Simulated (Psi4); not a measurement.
# CH4AlCl (SMILES [CH3][AlH][Cl]): r2SCAN/aug-cc-pVDZ

Aim: the vertical singlet–triplet gap of CH4AlCl at r2SCAN/aug-cc-pVDZ, from 2 runs. 

Program for the calculation: Psi4 1.11.

3 further runs of the same task are left out: 3 set aside as unsound or not needed.

### 1 The molecule

CH4AlCl: 7 atoms, total charge 0, spin state singlet. As SMILES, `[CH3][AlH][Cl]`. Geometry: relaxed at PBE0-D4/def2-TZVP.

Bond lengths: C1–Al2 1.938 Å, Al2–Cl3 2.105 Å, C1–H4 1.095 Å, C1–H5 1.091 Å, C1–H6 1.095 Å, Al2–H7 1.579 Å. Angles: C1–Al2–Cl3 119.4°, C1–Al2–H7 124.6°, Cl3–Al2–H7 116.1°, Al2–C1–H4 110.5°, Al2–C1–H5 112.6°, Al2–C1–H6 110.6°, H4–C1–H5 108.2°, H4–C1–H6 106.4°, H5–C1–H6 108.2°.

### 2 Energy and forces at r2SCAN/aug-cc-pVDZ

ch4alcl.py reads:

```python
import psi4

psi4.set_memory('1600 MB')
psi4.set_num_threads(1)
psi4.set_output_file('run.log', False)

molecule = psi4.geometry("""
C     -1.34586295     0.98832676    -0.53951681
Al     1.61968426    -0.95752423     0.37340988
Cl     1.31468246    -3.79475903     3.14431530
H     -1.01818444     3.00523146    -0.21240522
H     -3.02053824     0.42651119     0.52477694
H     -1.76141372     0.78196867    -2.55585458
H      4.32728385    -0.57825619    -0.82127497
units bohr
symmetry c1
""")

options = {'basis': 'aug-cc-pVDZ', 'puream': True, 'e_convergence': 1e-09, 'd_convergence': 1e-08, 'scf_type': 'pk', 'dft_radial_points': 99, 'dft_spherical_points': 590}
psi4.set_options(options)

result = psi4.gradient("r2scan")
print('gradient / Eh bohr^-1')
print(result.np.round(6))
```

Started as:

```bash
python ch4alcl.py
```

run.log:

```text
[...]
  Running in c1 symmetry.
[...]
  Nuclear repulsion =  125.578319278460981
[...]
  Multiplicity = 1
[...]
  Nalpha       = 20
  Nbeta        = 20
[...]
    Number of basis functions: 113
[...]
   @RKS iter   1:  -742.72726870151791   -1.90435e-01   7.67716e-03 DIIS/ADIIS
[...]
   @RKS iter  12:  -743.13129563232485   -7.95808e-13   3.62810e-09 DIIS
[...]
    Orbital Energies [Eh]
    ---------------------
    Doubly Occupied:
       1A   -101.190444     2A    -55.805016     3A    -10.032344
       4A     -9.354978     5A     -7.096043     6A     -7.092842
       7A     -7.091549     8A     -4.097573     9A     -2.640670
      10A     -2.634578    11A     -2.630366    12A     -0.769276
      13A     -0.661151    14A     -0.397200    15A     -0.378769
      16A     -0.376488    17A     -0.317747    18A     -0.308216
      19A     -0.305963    20A     -0.266079
[...]
  @RKS Final Energy:  -743.13129563232485
   => Energetics <=
    Nuclear Repulsion Energy =            125.5783192784609810
    One-Electron Energy =               -1276.2446282967077877
    Two-Electron Energy =                 461.3116055932064228
    DFT Exchange-Correlation Energy =     -53.7765922072843736
    Empirical Dispersion Energy =           0.0000000000000000
    VV10 Nonlocal Energy =                  0.0000000000000000
    Total Energy =                       -743.1312956323248500
[...]
 Multipole Moments:
 ------------------------------------------------------------------------------------
     Multipole            Electronic (a.u.)      Nuclear  (a.u.)        Total (a.u.)
 ------------------------------------------------------------------------------------
 L = 1.  Multiply by 2.5417464519 to convert [e a0] to [Debye]
 Dipole X            :          2.8621762           -3.0946823           -0.2325061
 Dipole Y            :         -5.4124433            5.9623888            0.5499456
 Dipole Z            :          4.2089951           -4.6563575           -0.4473624
 Magnitude           :                                                    0.7460780
[...]
  -Total Gradient:
     Atom            X                  Y                   Z
    ------   -----------------  -----------------  -----------------
       1       -0.001813720920     0.001640886793    -0.001138401290
       2       -0.002569200887    -0.005833537339     0.006291988110
       3        0.000770180275     0.007318498901    -0.007128465094
       4       -0.000387747756    -0.004855325085    -0.000455304516
       5        0.004388568911     0.001103223036    -0.002415688602
       6        0.001237349187     0.000110537094     0.004806943821
       7       -0.001608862994     0.000059346314     0.000464988713
[...]
```

The script printed:

```text
gradient / Eh bohr^-1
[[-1.814e-03  1.641e-03 -1.138e-03]
 [-2.569e-03 -5.834e-03  6.292e-03]
 [ 7.700e-04  7.318e-03 -7.128e-03]
 [-3.880e-04 -4.855e-03 -4.550e-04]
 [ 4.389e-03  1.103e-03 -2.416e-03]
 [ 1.237e-03  1.110e-04  4.807e-03]
 [-1.609e-03  5.900e-05  4.650e-04]]
```

It took 2 min on 1 thread of Intel Xeon Platinum 8223CL at 3.00GHz (Skylake/Cascade Lake), shared host; peak memory 0.74 GiB.

### 3 The triplet: a single-point energy at U-r2SCAN/aug-cc-pVDZ

input.dat reads:

```
memory 1600 mb

molecule molecule1 {
  0 3
  C     -0.712200     0.523000    -0.285500
  Al     0.857100    -0.506700     0.197600
  Cl     0.695700    -2.008100     1.663900
  H     -0.538800     1.590300    -0.112400
  H     -1.598400     0.225700     0.277700
  H     -0.932100     0.413800    -1.352500
  H      2.289900    -0.306000    -0.434600
  symmetry c1
  no_reorient
  no_com
}

set basis aug-cc-pVDZ
set reference uks
set puream true
set e_convergence 1e-09
set d_convergence 1e-08
set scf_type pk
set dft_radial_points 99
set dft_spherical_points 590
set maxiter 200

result, w = energy('r2scan', return_wfn=True)
oeprop(w, 'DIPOLE', 'MAYER_INDICES', 'QUADRUPOLE')
print_variables()
```

Started as:

```bash
psi4 -n 1 input.dat output.dat
```

output.dat:

```text
[...]
  Running in c1 symmetry.
[...]
  Nuclear repulsion =  125.578319224039177
[...]
  Multiplicity = 3
[...]
  Nalpha       = 21
  Nbeta        = 19
[...]
    Number of basis functions: 113
[...]
   @UKS iter   1:  -742.41566000305954    1.21174e-01   8.00623e-03 ADIIS/DIIS
[...]
   @UKS iter  16:  -742.95056762804393   -7.84439e-12   8.16468e-09 DIIS
[...]
   @S^2 Observed:                2.006218768E+00
[...]
    Orbital Energies [Eh]
    ---------------------
    Alpha Occupied:
       1A   -101.213525     2A    -55.790757     3A    -10.091723
       4A     -9.376645     5A     -7.118246     6A     -7.116787
       7A     -7.112637     8A     -4.086612     9A     -2.625334
      10A     -2.624804    11A     -2.624674    12A     -0.789253
      13A     -0.707850    14A     -0.431180    15A     -0.417227
      16A     -0.410590    17A     -0.355007    18A     -0.347339
      19A     -0.317052    20A     -0.316310    21A     -0.102594
    Alpha Virtual:
      22A     -0.052344    23A     -0.002870    24A      0.017426
      25A      0.021017    26A      0.026154    27A      0.040440
[...]
  @UKS Final Energy:  -742.95056762804393
   => Energetics <=
    Nuclear Repulsion Energy =            125.5783192240391770
    One-Electron Energy =               -1275.4939739263454612
    Two-Electron Energy =                 460.6562074765849957
    DFT Exchange-Correlation Energy =     -53.6911204023227242
    Empirical Dispersion Energy =           0.0000000000000000
    VV10 Nonlocal Energy =                  0.0000000000000000
    Total Energy =                       -742.9505676280439275
[...]
 Multipole Moments:
 ------------------------------------------------------------------------------------
     Multipole            Electronic (a.u.)      Nuclear  (a.u.)        Total (a.u.)
 ------------------------------------------------------------------------------------
 L = 1.  Multiply by 2.5417464519 to convert [e a0] to [Debye]
 Dipole X            :        -34.4948127           33.8574671           -0.6373456
 Dipole Y            :         68.0700426          -67.3933028            0.6767398
 Dipole Z            :        -52.4435636           52.0058299           -0.4377337
 Magnitude           :                                                    1.0275198
 L = 2.  Multiply by 1.3450342976 to convert [e a0^2] to [Debye ang]
 Quadrupole XX       :       -130.9372285          106.3429292          -24.5942993
 Quadrupole XY       :        120.9832715         -121.1816202           -0.1983487
[...]
```

Run time: 2.3 min. Hardware: 1 thread of Intel Xeon Platinum 8223CL at 3.00GHz (Skylake/Cascade Lake), shared host; peak memory 0.74 GiB.

### 4 Results

Level: r2SCAN/aug-cc-pVDZ.

| quantity | value |
| --- | --- |
| singlet: total energy | -743.13130 Eh |
| singlet: dipole moment | 1.90 D |
| singlet: HOMO energy | -7.24 eV |
| singlet: LUMO energy | -1.64 eV |
| singlet: HOMO–LUMO gap | 5.60 eV |
| singlet: largest force on an atom | 0.527 eV/Å |
| triplet: total energy | -742.95057 Eh |
| triplet: dipole moment | 2.61 D |
| triplet: HOMO energy (highest over α and β) | -2.79 eV |
| triplet: ⟨S²⟩ | 2.006 |
| vertical energy of the triplet above the singlet | 4.918 eV |

What this shows: At this shape the triplet lies 4.92 eV (475 kJ/mol) above the singlet. The largest force (singlet) is 0.53 eV/Å: the shape isn't a stationary point for this species at this level.
